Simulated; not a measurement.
Cost and result for the atomization energy of C3H8O2 (`COCCO`) (13 atoms, 12 bonds).

Cartesian coordinates in Å:
```
C 1.787 -0.116 0.797
O 0.406 0.104 0.720
C -0.065 0.179 -0.603
C -1.567 0.284 -0.541
O -2.141 -0.840 0.079
H 2.056 -0.170 1.852
H 2.351 0.702 0.328
H 2.071 -1.058 0.308
H 0.226 -0.725 -1.159
H 0.361 1.054 -1.119
H -1.973 0.338 -1.555
H -1.841 1.210 -0.017
H -1.671 -0.962 0.910
```

Charge 0, multiplicity 1. All single points use the PBE0-D4/def2-TZVP geometry. It is one conformer, not always the lowest. Program: an electronic-structure code. Hardware: A = 2 threads of an AMD EPYC 7R13 on a shared host; B = 2 threads of an AMD EPYC 7R13 on a shared host and a share of an NVIDIA H100 80 GB. Times are those of one run each, without the atoms' runs, and a repeat can differ threefold. Electronic energies, without spin–orbit coupling; frozen cores. CCSD(T)/CBS adds CCSD(T) − MP2 in def2-TZVPP to the MP2 limit, and its time is that of the two runs behind it. T1 = 0.010. B3LYP takes the VWN-RPA correlation (the form of Gaussian; ORCA's B3LYP/G).

CCSD(T)/CBS is a level of theory with its own doubt, some kJ/mol a heavy atom from the limit and from the frozen cores, so smaller differences don't rank the functionals.

| level | functions | wall time |
| --- | --- | --- |
| PBE-D4/def2-TZVPP (with forces) [A] | 267 | 3.6 s |
| PBE0-D4/def2-TZVPP [A] | 267 | 4.1 s |
| r2SCAN-D4/def2-TZVPP (with forces) [A] | 267 | 6 s |
| B3LYP-D4/def2-TZVPP (with forces) [A] | 267 | 7 s |
| B2PLYP/def2-TZVPP [A] | 267 | 8.5 s |
| ωB97X-V/def2-TZVPP [A] | 267 | 9.5 s |
| CCSD(T)/def2-TZVPP [B] | 267 | 14 s |
| ωB97M-V/def2-TZVPP (with forces) [A] | 267 | 15 s |
| MP2/def2-QZVPP [B] | 525 | 17 s |
| CCSD(T)/CBS(def2) | – | 31 s |

Task: What atomization energy does each give, and how far from CCSD(T)/CBS? (An estimate is asked.)

Result: Computed: 
| level | atomization (kJ/mol) | difference from CCSD(T)/CBS | per bond |
| --- | --- | --- | --- |
| PBE-D4/def2-TZVPP (with forces) [A] | 5109.4 | 107.8 | 9.0 |
| PBE0-D4/def2-TZVPP [A] | 5007.7 | 6.1 | 0.5 |
| r2SCAN-D4/def2-TZVPP (with forces) [A] | 5002.5 | 0.9 | 0.1 |
| B3LYP-D4/def2-TZVPP (with forces) [A] | 4993.2 | -8.4 | -0.7 |
| B2PLYP/def2-TZVPP [A] | 4946.1 | -55.5 | -4.6 |
| ωB97X-V/def2-TZVPP [A] | 5002.7 | 1.1 | 0.1 |
| CCSD(T)/def2-TZVPP [B] | 4878.6 | -123.0 | -10.2 |
| ωB97M-V/def2-TZVPP (with forces) [A] | 5009.8 | 8.2 | 0.7 |
| MP2/def2-QZVPP [B] | 5027.4 | 25.8 | 2.2 |
| CCSD(T)/CBS(def2) | 5001.6 | 0.0 | 0.0 |

The D4 term adds +30.4 kJ/mol with B3LYP and +16.0 kJ/mol with PBE0; it sums over pairs of atoms, weighted by their polarisabilities, and B3LYP, whose exchange is more repulsive, gets the larger term. From PBE to PBE0 (25 % exact exchange), in def2-TZVPP and without D4, the atomization energy moves by −98.5 kJ/mol: exact exchange takes away binding that semilocal exchange gives to molecules. In def2-TZVPP, CCSD(T) changes the Hartree–Fock value by +1287.0 kJ/mol (the triples alone add +70.0 kJ/mol) and MP2 changes it by +1363.4 kJ/mol; breaking electron pairs costs correlation energy, which Hartree–Fock lacks.
